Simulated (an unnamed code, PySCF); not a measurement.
Gas-phase enthalpy of formation at 298 K, by the atomisation route, of FC(F)=CCl (SMILES; C2HClF2). Structures are relaxed separately at B3LYP-D3(BJ)/def2-TZVP in the unnamed code. Correlated levels leave the core frozen unless marked. UHF or UKS for open shells. No spin-orbit coupling. Non-relativistic. Basis-set limits of correlation are two-point, X^-3; Hartree-Fock from the larger set. Thermal terms are rigid-rotor harmonic-oscillator values from B3LYP-D3(BJ) frequencies (PySCF) at 298.15 K and 1 atm. 1 Eh = 627.5095 kcal/mol.

| species | count | E, CCSD(T)/CBS(cc-pV(T+d)Z,cc-pV(Q+d)Z) (unnamed code) (Eh) | E, PBE/def2-TZVPD (unnamed code) (Eh) | measured ΔHf at 0 K (kcal/mol) | H(298) - H(0) of the element (kcal/mol) |
|---|---|---|---|---|---|
| FC(F)=CCl | 1 | -736.00647 | -736.33097 | - | - |
| C atom | 2 | -37.78949 | -37.79605 | 169.98 | 0.25 |
| Cl atom | 1 | -459.70714 | -459.95933 | 28.59 | 1.10 |
| F atom | 2 | -99.66606 | -99.67049 | 18.47 | 1.05 |
| H atom | 1 | -0.49995 | -0.49962 | 51.63 | 1.01 |

Molecule: zero-point energy 17.48, H(298) - H(0) 3.56 kcal/mol. The route leaves out scalar relativity and anharmonic zero-point terms, the atoms' spin-orbit terms, and in the frozen-core level the core correlation. Atomic data: G2/97 table in ASE.

Question: Work out De, D0 and ΔHf at 0 and 298 K at both levels, and compare ΔHf at 298 K with the tabulated value.

Answer: 
The atoms' values sum to 457.12 (0 K) and 4.71 (thermal), in kcal/mol.
- CCSD(T)/CBS(cc-pV(T+d)Z,cc-pV(Q+d)Z): De = 557.40; D0 = 557.40 - 17.48 = 539.92; ΔHf(0 K) = 457.12 - 539.92 = -82.80; ΔHf(298 K) = -82.80 + 3.56 - 4.71 = -83.95; difference from the tabulated value -8.5.
- PBE/def2-TZVPD: De = 589.19; D0 = 589.19 - 17.48 = 571.71; ΔHf(0 K) = 457.12 - 571.71 = -114.59; ΔHf(298 K) = -114.59 + 3.56 - 4.71 = -115.74; difference from the tabulated value -40.3.
Tabulated: -75.4 kcal/mol (CRC Handbook, as tabulated in the package chemicals). This value is doubtful: it lies 8.5 kcal/mol from CCSD(T)/CBS, far more than the terms left out of the route can explain. The differences are therefore not the levels' errors.
